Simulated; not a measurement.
Polycrystal shear modulus (GPa) of solids drawn from the class of carbides, at two levels: LDA (PAW), and PBEsol (PAW).

| solid | LDA | PBEsol | shift (%) |
|---|---|---|---|
| rock-salt NbC | 222 | 215 | -3.2 |
| rock-salt HfC | 197 | 190 | -3.6 |
| rock-salt TiC | 196 | 189 | -3.6 |
| rock-salt TaC | 240 | 232 | -3.3 |
| antifluorite Mg₂C (high-pressure phase) | 89.9 | 82.7 | -8.0 |
| rock-salt ZrC | 177 | 171 | -3.4 |
| hexagonal WC | 304 | 298 | -2.0 |

The shifts run from -8.0 % to -2.0 %, with a median of -3.4 %. They are taken from the rounded moduli in the table, so differences of a few tenths of a percentage point between rows carry no meaning.

Over all 7 rows PBEsol is the larger in 0.

The rock-salt carbides and WC in the table are metallic.

The program's runs of these crystals have no spin polarisation.

Spin–orbit coupling is left out, also for the solids with elements from indium on (rock-salt HfC, rock-salt TaC, hexagonal WC); its size isn't shown.

Each level is taken at its own relaxed cell. The program's density-functional and Hartree–Fock values are scalar-relativistic unless marked +SOC, with PAW data made under PBE.
